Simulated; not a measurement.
The same path of CH6OSi (9 atoms, charge 0, multiplicity 1) was run twice with different band settings. Lost on the way: Si1–H7. Made: O2–H7.

These are results of an electronic-structure code, RKS PBE-D4/def2-SVP, not measurements.

Relaxed end points:

```xyz
9
Properties=species:S:1:pos:R:3
Si 0.382 0.023 -0.039
O 0.744 -0.270 1.575
C -0.259 -0.402 2.562
H -0.960 -1.244 2.346
H 0.230 -0.608 3.537
H -0.868 0.527 2.675
H 1.697 0.094 -0.753
H -0.370 1.322 -0.204
H -0.465 -1.085 -0.618
```

```xyz
9
Properties=species:S:1:pos:R:3
Si 0.189 0.306 -0.671
O 0.863 -0.029 1.224
C -0.045 -0.400 2.282
H -0.539 -1.369 2.064
H 0.500 -0.439 3.248
H -0.811 0.395 2.313
H 1.604 -0.663 1.169
H -0.762 1.375 -0.079
H -0.869 -0.818 -0.473
```

Common settings: movable images 7; climbing image yes; spring 5.0 eV/Å²; optimiser quadratic models (default); force threshold 0.05 eV/Å; iteration limit 60; end points relaxed.

| run | start path |
| --- | --- |
| 1 | through a guess of the saddle point |
| 2 | straight line |

Task: What does each run give, and how far can it be trusted?

Result: Run 1: converged after 16 iterations, highest image 2.802 eV above the first end. Beside the main top the profile has a ripple of under 15 meV (maxima at images 1, 5), which may be a very shallow well or noise. Neighbouring images differ by up to 2.2 eV, so the band resolves the path poorly. A vibrational analysis at the climbing image gives one clearly imaginary mode, 1267i cm⁻¹: a first-order saddle point.
Run 2: converged after 20 iterations, highest image 2.802 eV above the first end. The profile has 3 maxima (images 1, 3, 5) with wells between them (images 2, 4): this band takes more than one step, which may be the mechanism or a detour left from its start path. Neighbouring images differ by up to 2.8 eV, so the band resolves the path poorly. Another band between the same ends (7 images) ends at a top of the same energy, where a vibrational analysis finds 1 clearly imaginary mode.
The orbitals stay closed-shell, which can raise the energy where a bond breaks towards radicals; this wasn't checked here.

Wall time of the runs: PBE-D4/def2-SVP relaxation (2 runs, 9 atoms), 15 to 25 s each; PBE-D4/def2-SVP vibrational analysis, 62 s; PBE-D4/def2-SVP path search (2 runs, 9 atoms), 3.8 to 4.3 min each. They ran on one thread of Arm Neoverse V1. Launch command: `dft run input.yaml --threads 1 --pin off --max-ram 2048MiB --backend cpu --events-out ev --progress --plain --runs-dir out`. This isn't a like-for-like benchmark. The hosts were shared, and the program was a development build.
